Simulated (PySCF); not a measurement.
**CS (carbon monosulfide) at CISD/STO-6G**

Aim: the vertical singlet–triplet gap of CS (carbon monosulfide) at CISD/STO-6G, from 2 runs. The job is set up through a Python script.

Program for the calculation: PySCF 2.14.0.

## (1) The molecule

CS: 2 atoms, total charge 0, spin state singlet. SMILES: `[C-]#[S+]`. The bond length is the measured one.

Bond lengths: C1–S2 1.535 Å.

## (2) A single-point energy at CISD/STO-6G

File calc.py:

```python
from pyscf import gto, ci

system = gto.Mole()
system.atom = '''
C      0.000000     0.000000     0.000000
S      0.000000     0.000000     2.900618
'''
system.max_memory = 1860
system.basis = 'sto-6g'
system.verbose = 4
system.unit = 'bohr'
system.charge = 0
system.build()

mf = system.RHF()
mf.conv_tol = 1e-10
mf.kernel()
if not mf.converged:
    mf = mf.newton().run(mf.mo_coeff, mf.mo_occ)

cisd = ci.CISD(mf, frozen=6)
cisd.kernel()
e_final = cisd.e_tot
print('E = %.10f Eh' % e_final)
```

Started as:

```
$ OMP_NUM_THREADS=1 python calc.py
```

What it wrote:

```text
PySCF version 2.14.0

[INPUT] num. atoms = 2
[INPUT] num. electrons = 22
[INPUT] charge = 0
[INPUT] spin (= nelec alpha-beta = 2S) = 0
[INPUT] symmetry False subgroup None
[INPUT] Mole.unit = bohr
[INPUT] Symbol           X                Y                Z      unit          X                Y                Z       unit  Magmom
[INPUT]  1 C      0.000000000000   0.000000000000   0.000000000000 AA    0.000000000000   0.000000000000   0.000000000000 Bohr   0.0
[INPUT]  2 S      0.000000000000   0.000000000000   1.534940943184 AA    0.000000000000   0.000000000000   2.900618000000 Bohr   0.0

nuclear repulsion = 33.0963953198939
number of shells = 8
number of NR pGTOs = 84
number of NR cGTOs = 14
basis = sto-6g
ecp = {}

******** <class 'pyscf.scf.hf.RHF'> ********
method = RHF
initial guess = minao
damping factor = 0
level_shift factor = 0
DIIS = <class 'pyscf.scf.diis.CDIIS'>
diis_start_cycle = 1
diis_space = 8
diis_damp = 0
SCF conv_tol = 1e-10
SCF conv_tol_grad = None
SCF max_cycles = 50
direct_scf = True
direct_scf_tol = 1e-13
Set gradient conv threshold to 1e-05
Initial guess from minao.
init E= -433.708550386195
  HOMO = -0.222920280503215  LUMO = 0.0982951726309969  gap/eV = 8.74072
cycle= 1 E= -433.805035696028  delta_E= -0.0965  |g|= 0.292  |ddm|= 2.15
  HOMO = -0.335702862649597  LUMO = 0.208244103231672  gap/eV = 14.80155
cycle= 2 E= -433.803947974894  delta_E= 0.00109  |g|= 0.303  |ddm|= 0.761
  HOMO = -0.338026064322465  LUMO = 0.246979707985414  gap/eV = 15.91882
cycle= 3 E= -433.834324445204  delta_E= -0.0304  |g|= 0.019  |ddm|= 0.373
  HOMO = -0.341804235063869  LUMO = 0.248799571293156  gap/eV = 16.07115
cycle= 4 E= -433.834591531744  delta_E= -0.000267  |g|= 0.00698  |ddm|= 0.0631
  HOMO = -0.343036472968675  LUMO = 0.247622508753546  gap/eV = 16.07265
cycle= 5 E= -433.834621005978  delta_E= -2.95e-05  |g|= 0.000569  |ddm|= 0.025
  HOMO = -0.342944913338052  LUMO = 0.24786192782268  gap/eV = 16.07667
cycle= 6 E= -433.834621182927  delta_E= -1.77e-07  |g|= 9.41e-05  |ddm|= 0.00181
  HOMO = -0.342969276934356  LUMO = 0.247825037521783  gap/eV = 16.07633
cycle= 7 E= -433.834621186475  delta_E= -3.55e-09  |g|= 7.48e-06  |ddm|= 0.000258
  HOMO = -0.342966950094211  LUMO = 0.24782811170422  gap/eV = 16.07635
cycle= 8 E= -433.834621186507  delta_E= -3.21e-11  |g|= 8.59e-08  |ddm|= 2.71e-05
  HOMO = -0.342967061121727  LUMO = 0.247828047116327  gap/eV = 16.07635
Extra cycle  E= -433.834621186507  delta_E=    0  |g|= 4.34e-08  |ddm|= 1.71e-07
converged SCF energy = -433.834621186507

******** <class 'pyscf.ci.cisd.RCISD'> ********
CISD nocc = 5, nmo = 8
frozen orbitals 6
max_cycle = 50
direct = 0
conv_tol = 1e-09
max_cycle = 50
max_space = 12
lindep = 0
nroots = 1
Init t2, MP2 energy = -0.123942231251018
RCISD converged
E(RCISD) = -433.9539655444716  E_corr = -0.1193443579646229
E = -433.9539655445 Eh
```

It took 0.86 s on 1 thread of Arm Neoverse V1, shared host; peak memory 0.12 GiB.

## (3) The triplet, same level

File job.py:

```python
from pyscf import gto, scf, ci

molecule = gto.M(
    atom='''
C      0.000000     0.000000     0.000000
S      0.000000     0.000000     2.900618
''',
    spin=2,
    unit='bohr',
    charge=0,
    basis='sto-6g',
    verbose=4,
    max_memory=1860,
)

mf = scf.UHF(molecule)
mf.conv_tol = 1e-10
mf.kernel()
if not mf.converged:
    mf = mf.newton().run(mf.mo_coeff, mf.mo_occ)

cisd = ci.CISD(mf, frozen=6)
cisd.kernel()
etot = cisd.e_tot
print('E = %.10f Eh' % etot)
```

Started as:

```
$ OMP_NUM_THREADS=1 python job.py
```

What it wrote:

```text
PySCF version 2.14.0

[INPUT] num. atoms = 2
[INPUT] num. electrons = 22
[INPUT] charge = 0
[INPUT] spin (= nelec alpha-beta = 2S) = 2
[INPUT] symmetry False subgroup None
[INPUT] Mole.unit = bohr
[INPUT] Symbol           X                Y                Z      unit          X                Y                Z       unit  Magmom
[INPUT]  1 C      0.000000000000   0.000000000000   0.000000000000 AA    0.000000000000   0.000000000000   0.000000000000 Bohr   0.0
[INPUT]  2 S      0.000000000000   0.000000000000   1.534940943184 AA    0.000000000000   0.000000000000   2.900618000000 Bohr   0.0

nuclear repulsion = 33.0963953198939
number of shells = 8
number of NR pGTOs = 84
number of NR cGTOs = 14
basis = sto-6g
ecp = {}

******** <class 'pyscf.scf.uhf.UHF'> ********
method = UHF
initial guess = minao
damping factor = 0
level_shift factor = 0
DIIS = <class 'pyscf.scf.diis.CDIIS'>
diis_start_cycle = 1
diis_space = 8
diis_damp = 0
SCF conv_tol = 1e-10
SCF conv_tol_grad = None
SCF max_cycles = 50
direct_scf = True
direct_scf_tol = 1e-13
number electrons alpha = 12  beta = 10
Set gradient conv threshold to 1e-05
init E= -433.708550386195

[... the frontier-level lines of each cycle are left out ...]



[... 78 lines left out ...]
SCF not converged.
SCF energy = -433.722271370933 after 50 cycles  <S^2> = 2.2067574  2S+1 = 3.1348093
[... 1 line left out ...]
******** <class 'pyscf.soscf.newton_ah.SecondOrderUHF'> ********
method = SecondOrderUHF
initial guess = minao
damping factor = 0
level_shift factor = 0
DIIS = <class 'pyscf.scf.diis.CDIIS'>
diis_start_cycle = 1
diis_space = 8
diis_damp = 0
SCF conv_tol = 1e-10
SCF conv_tol_grad = None
SCF max_cycles = 50
direct_scf = True
direct_scf_tol = 1e-13
number electrons alpha = 12  beta = 10
******** <class 'pyscf.scf.uhf.UHF'> Newton solver flags ********
SCF tol = 1e-10
conv_tol_grad = None
max. SCF cycles = 50
direct_scf = True
direct_scf_tol = 1e-13
max_cycle_inner = 12
max_stepsize = 0.05
ah_start_tol = 1e+09
ah_level_shift = 0
ah_conv_tol = 1e-12
ah_lindep = 1e-14
ah_start_cycle = 1
ah_max_cycle = 40
ah_grad_trust_region = 2.5
kf_interval = 4
kf_trust_region = 5
canonicalization = True
Set conv_tol_grad to 1e-05
Initial guess E= -433.722271370933  |g|= 0.0442088
macro= 0  E= -433.736747076044  delta_E= -0.0144757  |g|= 0.0442088  2 KF 8 JK
macro= 1  E= -433.762102119023  delta_E= -0.025355  |g|= 0.0804237  3 KF 20 JK
macro= 2  E= -433.767420295933  delta_E= -0.00531818  |g|= 0.0264073  2 KF 8 JK
macro= 3  E= -433.768675822638  delta_E= -0.00125553  |g|= 0.00166137  3 KF 9 JK
macro= 4  E= -433.768676228361  delta_E= -4.05723e-07  |g|= 2.59443e-05  2 KF 8 JK
macro= 5  E= -433.768676228361  delta_E= 3.41061e-13  |g|= 2.57634e-06  1 KF 2 JK
Canonicalize SCF orbitals
macro X = 6  E=-433.768676228361  |g|= 2.57634e-06  total 14 KF 62 JK
converged SCF energy = -433.768676228361  <S^2> = 2.5156877  2S+1 = 3.3260714

******** <class 'pyscf.ci.ucisd.UCISD'> ********
CISD nocc = (np.int64(6), np.int64(4)), nmo = (8, 8)
frozen orbitals 6
max_cycle = 50
direct = 0
conv_tol = 1e-09
max_cycle = 50
max_space = 12
lindep = 0
nroots = 1
Init t2, MP2 energy = -0.0380093989723504
UCISD converged
E(UCISD) = -433.8379504618489  E_corr = -0.06927423348834166
E = -433.8379504618 Eh
```

Run time: 1.3 s. Hardware: 1 thread of Arm Neoverse V1, shared host; peak memory 0.12 GiB.

## (4) Summary of results

Level: CISD/STO-6G, 6 core orbitals frozen.

| quantity | value |
| --- | --- |
| singlet: total energy | -433.95397 Eh |
| singlet: dipole moment (Hartree–Fock density) | 0.97 D |
| singlet: HOMO energy (Hartree–Fock orbitals) | -9.33 eV |
| singlet: LUMO energy (Hartree–Fock orbitals) | 6.74 eV |
| singlet: HOMO–LUMO gap (Hartree–Fock orbitals) | 16.08 eV |
| singlet: correlation energy (6 core orbitals frozen) | -119.3 mEh |
| triplet: total energy | -433.83795 Eh |
| triplet: dipole moment (Hartree–Fock density) | 0.44 D |
| triplet: HOMO energy (Hartree–Fock orbitals) (highest over α and β) | -5.01 eV |
| triplet: LUMO energy (Hartree–Fock orbitals) (lowest over α and β) | 6.13 eV |
| triplet: correlation energy (6 core orbitals frozen) | -69.3 mEh |
| triplet: ⟨S²⟩ | 2.516 |
| vertical energy of the triplet above the singlet | 3.157 eV |

In words: At this shape the triplet lies 3.16 eV (73 kcal/mol) above the singlet. ⟨S²⟩ (triplet) is 2.52 where a pure triplet has 2.00: the reference is spin-contaminated.
